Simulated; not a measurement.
in.yaml

```yaml
crystal:
  periodic: [false, false, false]
  atoms:
    - {symbol: C, position_ang: [0.000000, 0.000000, 1.062915]}
    - {symbol: Mg, position_ang: [0.000000, 0.000000, -0.759086]}
    - {symbol: H, position_ang: [0.000000, 0.000000, 2.151699]}
    - {symbol: H, position_ang: [0.000000, 0.000000, -2.455528]}
basis:
  gaussian: {orbitals: 6-31G}
magnetization: {spin_polarized: false, initial_magnetization: 2}
correlation: {method: mp2, electrons: all}
```

```sh
$ dft run in.yaml --threads 1 --pin off --events-out ev --progress --plain --max-ram 2393MiB
```

Output:

```
323 factors; integrals over basis functions are off by at most 2.6e-4 eV
mean field evaluation 1: about -6488.9596 eV, gradient 1.0e1 eV
mean field evaluation 2: about -6488.9809 eV, gradient 1.0e1 eV
mean field evaluation 4: about -6489.5476 eV, gradient 7.7e-1 eV
mean field evaluation 8: about -6489.5501 eV, gradient 3.1e-4 eV
mean field -6489.55007279 eV, -238.4865664001 hartree, gradient 1.7e-6 eV, S^2 2.000000; 0 other end points of the search recorded, 0 dependent functions left out
mean field evaluation 16: about -6489.6842 eV, gradient 3.1e-1 eV
reference -6489.55007279 eV, -238.4865664001 hartree; 11, 9 occupied and 15, 17 virtual orbitals, 323 factors
second order -1.94665911 eV of doubles, -0.07208934 eV of singles
Total energy: -6491.56882125 eV, -238.5607540374 hartree
```

Ran on 1 thread of Arm Neoverse V1, shared host: 0.21 s wall, 0.15 GiB peak host memory.
